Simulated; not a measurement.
The Li1–F2 bond of LiF is stretched (multiplicity 1).


Frozen-core correlation.

Codes used: the program. Each number belongs to the level named beside it.

Energies above the point at 1.562 Å (the B3LYP-D3(BJ) bond length), FCI/6-31G (kcal/mol): 9.14 at 1.405 Å; 2.65 at 1.718 Å; 112.69 at 6.247 Å.

Task: Take the last value as the depth D of a Morse curve D(1 − e^(−a(R − R₀)))², fit a and R₀ to the two near points, and test it at 2.108 and 2.733 Å.

Result: 
With D = 112.7, both near points (counted from the curve's value at 1.562 Å) are met by a = 1.36 Å⁻¹ and R₀ = 1.591 Å, so k = 2Da² = 418 kcal/(mol Å²). The curve then gives 28.6 and 69.9 kcal/mol; the level itself gives 24.8 and 63.1, so Morse is off by 3.9 and 6.8.
